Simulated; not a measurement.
# Interaction energy ladder

The pair of H$_{3}$O⁺ (SMILES [OH3+], atoms 1–4) and CO$_{2}$ (SMILES O=C=O, atoms 5–7), both closed shells, in one local arrangement (a lower one may exist), relaxed at PBE0-D4/def2-TZVP:

```csv
atom,x (Å),y (Å),z (Å)
O1,0.1456,0.0588,-1.5449
H2,-0.6367,0.3853,-2.0224
H3,0.5057,-0.7452,-1.9578
H4,-0.0005,-0.0309,-0.5314
O5,0.2252,0.4051,3.1067
C6,0.0025,0.1184,2.0276
O7,-0.2417,-0.1916,0.9222
```

Computed with an electronic-structure code (basis: def2-TZVPPD, with def2-QZVPPD for the basis limit); correlated methods freeze the cores. B3LYP uses VWN-RPA correlation. Extrapolation: Hartree–Fock as exp(−7.88 √X), correlation as X^−2.97. Interaction energies count from these two fragments, frozen as in the pair, with the counterpoise correction; negative means bound.

(1) What is the interaction energy by CCSD(T) at an estimated basis limit (MP2 extrapolated from triple and quadruple zeta, plus CCSD(T) − MP2 in triple zeta)? (An estimate is asked for; the value comes from the calculation.)

(2) Which atoms make the shortest contact between the fragments?

The T1 diagnostic stays at or below 0.019.

Results:

(1) Computed: -72.5 kJ/mol. Hartree–Fock alone gives -63.3 kJ/mol at the basis limit. It counts from the two fragments frozen as in the pair.

The same quantity by other methods in triple zeta, and each one's difference from that estimate:
| method | E_int (kJ/mol) | difference |
| --- | --- | --- |
| PBE-D4 | -77.8 | -5.2 |
| revPBE-D4 | -72.5 | 0.0 |
| BLYP-D4 | -75.7 | -3.1 |
| r2SCAN-D4 | -75.1 | -2.5 |
| B97M-V | -72.9 | -0.3 |
| PBE0-D4 | -76.9 | -4.4 |
| B3LYP-D4 | -76.6 | -4.1 |
| HSE06-D4 | -76.8 | -4.3 |
| wB97X-V | -73.8 | -1.2 |
| wB97M-V | -73.6 | -1.1 |
| B2PLYP | -72.6 | 0.0 |
| HF | -62.9 | 9.6 |
| MP2 | -70.0 | 2.5 |
| CCSD | -69.3 | 3.3 |
| CCSD(T) | -70.3 | 2.3 |
Differences are method less estimate.

(2) H4 and O7, 1.48 Å apart.

Energy to bend the free fragments (PBE0-D4 minima) into their shapes in the pair, CCSD(T)/def2-TZVPPD: H$_{3}$O⁺ 5.6 kJ/mol; CO$_{2}$ 3.1 kJ/mol. This must be added to the interaction energy to get the binding energy from relaxed fragments.

Basis-set superposition shift (counterpoise-corrected less uncorrected): CCSD(T) 3.7; MP2 3.7; HF 0.3; PBE0-D4 0.4; wB97M-V 0.3 kJ/mol.

For scale, one of the runs: CCSD(T)/def2-TZVPPD, 208 basis functions, launched by `dft run in.yaml --threads 4 --pin off --events-out ev --progress --plain --max-ram 9574MiB`. Time: 39 s of wall clock on 4 CPU threads of an Arm Neoverse V1; the host was shared. Peak host memory: 3 GiB.
